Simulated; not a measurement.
Stretching the O1–H2 bond in OH (multiplicity 2 held). Energies count from the point at 0.977 Å.


Restricted levels (R-, RO-) in cc, def2 and unpolarised 6-31G sets keep to the state of the molecule at rest. U- levels take the lowest unrestricted solution at each point, which mixes spins at long bonds. Levels need not reach the same state.

Cores are frozen in the correlated methods.

The values were computed with an electronic-structure code (Gaussian basis) for Hartree–Fock, density functionals and correlated methods.

Q: One of these levels gives 107.28 kcal/mol for the energy at R = 3.907 Å. Which one is it?
A. U-HF/cc-pVTZ
B. U-r2SCAN/cc-pVTZ
C. RO-SCS-MP2/cc-pVTZ
D. RO-wB97X-V/cc-pVTZ

A: B, U-r2SCAN/cc-pVTZ. The others give 67.37 (U-HF/cc-pVTZ), 205.50 (RO-wB97X-V/cc-pVTZ), 87.65 (RO-SCS-MP2/cc-pVTZ)

Doubts at one or more of the structures used: a spin-contaminated determinant (U-HF/cc-pVTZ, U-r2SCAN/cc-pVTZ); a restricted determinant that unrestricted orbitals would lower (RO-wB97X-V/cc-pVTZ, RO-SCS-MP2/cc-pVTZ).

The program is a code for electronic structure.
